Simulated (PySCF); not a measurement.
C6H14, SMILES CCCCCC, GFN2-xTB optimised geometry.

```
20

C      1.52    -1.86    -1.17
C      1.77    -1.02     0.08
C      1.16     0.38     0.00
C     -0.37     0.38     0.00
C     -0.94     1.79     0.00
C     -2.46     1.79    -0.01
H      0.46    -2.06    -1.30
H      2.04    -2.81    -1.10
H      1.89    -1.34    -2.05
H      1.36    -1.54     0.95
H      2.85    -0.93     0.23
H      1.52     0.87    -0.90
H      1.51     0.96     0.86
H     -0.73    -0.16     0.88
H     -0.74    -0.15    -0.88
H     -0.58     2.33     0.88
H     -0.57     2.33    -0.88
H     -2.84     1.28    -0.89
H     -2.85     1.29     0.88
H     -2.84     2.81    -0.01
```

Density from B3LYP/def2-SVP run with PySCF 2.14.0 at that geometry.

Minimum of the electron density along straight lines between bonded atoms, close to the bond critical point (lines longer than 1.1 times the sum of covalent radii, or with two minima, are not listed):

| bond | length / Å | ρ at the minimum / e bohr⁻³ | ∇²ρ there / e bohr⁻⁵ | position (fraction from the first atom) |
|---|---|---|---|---|
| C1–C2 | 1.524 | 0.245 | -0.57 | 0.50 |
| C2–C3 | 1.529 | 0.245 | -0.56 | 0.50 |
| C3–C4 | 1.527 | 0.246 | -0.57 | 0.50 |
| C4–C5 | 1.527 | 0.246 | -0.57 | 0.50 |
| C5–C6 | 1.524 | 0.246 | -0.57 | 0.50 |
| C1–H7 | 1.087 | 0.278 | -1.01 | 0.62 |
| C1–H8 | 1.088 | 0.277 | -1.01 | 0.62 |
| C1–H9 | 1.088 | 0.277 | -1.01 | 0.62 |
| C2–H10 | 1.093 | 0.276 | -0.99 | 0.62 |
| C2–H11 | 1.093 | 0.276 | -1.00 | 0.62 |
| C3–H12 | 1.093 | 0.276 | -0.99 | 0.62 |
| C3–H13 | 1.093 | 0.276 | -0.99 | 0.62 |
| C4–H14 | 1.093 | 0.276 | -0.99 | 0.62 |
| C4–H15 | 1.091 | 0.277 | -1.00 | 0.62 |
| C5–H16 | 1.093 | 0.276 | -1.00 | 0.62 |
| C5–H17 | 1.093 | 0.276 | -1.00 | 0.62 |
| C6–H18 | 1.088 | 0.277 | -1.01 | 0.62 |
| C6–H19 | 1.088 | 0.277 | -1.01 | 0.62 |
| C6–H20 | 1.088 | 0.277 | -1.01 | 0.62 |
